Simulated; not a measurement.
Worked example: correlation energy of Si2GeH (H-bridged), quartet

Geometry: that of the Si2GeH (H-bridged), doublet, kept fixed.

```xyz
4

Ge   -0.0003   -0.2283    2.4999
Si    0.0000   -0.5194    0.2088
Si   -0.0005   -0.2071   -1.9376
H     0.0008    0.9548   -0.7711
```

Basis cc-pVDZ. Only valence electrons are correlated (noble-gas cores and the filled d shells of p-block atoms frozen), which leaves 13 electrons in 44 orbitals. R marks a restricted (for open shells ROHF) determinant. No spin–orbit coupling is included, and no scalar relativity.

Full CI isn't at hand for all of this; RCCSDT(Q) serves as the reference, and is uncertain by the last step of the cluster series or more.

RCCSD has a T1 diagnostic of 0.027 and a largest doubles amplitude of 0.06.

Runs differ by some tens of microhartree through their thresholds and, for an open shell, their frozen cores, so steps under 0.03 kcal/mol mean nothing.

Here the R and U totals at CCSDT(Q) differ by 0.14 kcal/mol, a measure of how far such totals hang on the determinant and its frozen core.

| level | total energy (hartree) |
| --- | --- |
| RHF | -2653.647840 |
| RMP2 | -2653.869808 |
| RCCSD | -2653.910964 |
| RCCSD(T) | -2653.924116 |
| RCCSDT | -2653.926313 |
| RCCSDT(Q) | -2653.927409 |

Problem. What is the correlation energy at RCCSDT(Q), and what share of it do RMP2 and RCCSD recover?

Solution. E(corr) = -2653.927409 − (-2653.647840) = -0.279569 hartree = -7.607 eV. RMP2: -0.221968 / -0.279569 = 79.40 %. RCCSD: -0.263124 / -0.279569 = 94.12 %.

Problem. By how many kcal/mol does RCCSD(T) miss RCCSDT(Q) (1 hartree = 627.509 kcal/mol), and which steps make up the rest?

Solution. -2653.924116 − (-2653.927409) = 0.003293 hartree = 2.07 kcal/mol. Steps: RCCSDT − RCCSD(T) = -1.38, RCCSDT(Q) − RCCSDT = -0.69 kcal/mol. Differences between like states or geometries often cancel part of this.

Timing: 104 timed runs behind this (inputs of 4 atoms) needed 2.2 s to 4 min of wall time each (median 19 s), on one thread of Arm Neoverse V2. For example: CCSD(T)/cc-pVDZ (12 runs), 5.5 to 76 s each; CCSDT(Q)/cc-pVDZ (12 runs), 31 s to 4 min each. Launch command: `dft run in.yaml --threads 1 --pin off --events-out ev --progress --plain --max-ram 2393MiB`. Each time covers all that its run computed. The hosts were shared, and the program was a development build.
